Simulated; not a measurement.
Consider the interaction energy of a dimer with the counterpoise correction of H₃O₂P, SMILES OPO (unnamed code through its Python package).

`run_dimer.py`
```python
"""Interaction energy of two H3O2P molecules, with the counterpoise correction."""

import dft

BASIS_SET = "cc-pVDZ"
XC = "B3LYP"

FIRST = [
    ("O", (-0.5988, -0.7755, -0.391)),
    ("P", (0.3963, 0.4915, -0.49)),
    ("O", (1.0846, 0.1469, 0.8962)),
    ("H", (-1.1175, -0.7549, -1.2249)),
    ("H", (-0.4449, 1.5343, -0.0581)),
    ("H", (0.6803, -0.6422, 1.2678)),
]
SECOND = [
    ("O", (0.5165, -3.0297, 0.7195)),
    ("P", (1.3664, -3.4974, -0.5706)),
    ("O", (0.0601, -3.918, -1.3647)),
    ("H", (1.1852, -2.6841, 1.3506)),
    ("H", (1.7933, -4.7768, -0.1676)),
    ("H", (-0.7142, -3.7527, -0.8193)),
]

def energy(atoms, ghosts=()):
    molecule = dft.Crystal.molecule()
    for symbol, xyz in atoms:
        molecule = molecule.atom(symbol, xyz)
    calc = (
        molecule.calculation()
        .basis(gaussian=BASIS_SET)  # the orbital basis, by name
        .functional(XC)
    )
    deck = calc.input()
    if ghosts:
        deck = deck.set(dft.key.basis.gaussian.ghost_atoms, [{"symbol": s, "position_ang": list(xyz)} for s, xyz in ghosts])
    return dft.Session.from_dict(deck).plan().execute().report["free_energy_ev"]

# monomers in their own basis and in the basis of the dimer
both = energy(FIRST + SECOND)
alone = energy(FIRST) + energy(SECOND)
ghosted = energy(FIRST, SECOND) + energy(SECOND, FIRST)
print(f"dimer {both:.6f} eV")
print(f"interaction, uncorrected   {(both - alone):8.3f} eV")
print(f"interaction, counterpoise  {(both - ghosted):8.3f} eV")
print(f"basis-set superposition    {(alone - ghosted):8.3f} eV")
```

How large is the interaction at this pose, and how much of it is basis-set superposition?

Uncorrected it is 0.008 eV, with the counterpoise correction 0.185 eV; the difference, 0.177 eV, is the superposition error. In this basis both values are repulsive.

The run itself:

```console
$ python run_dimer.py
dimer -26863.926715 eV
interaction, uncorrected      0.008 eV
interaction, counterpoise     0.185 eV
basis-set superposition       0.177 eV
```

Caveats:
- Total energies depend on the basis set; only differences at equal settings carry meaning.
- The dimer is a generated trial pose of unrelaxed monomers, not a minimum, so the figure is no binding energy, and the basis set is small.
- b3lyp holds the VWN-RPA fit, as in Gaussian; the form of ORCA and Turbomole is b3lyp5.
- This level lacks the dispersion part of the attraction (electrostatics and induction are there), which can decide the sign where the interaction is weak.
- Run time: 18 s on 1 thread of Arm Neoverse V1, with other jobs on the host, peak memory 0.33 GiB.
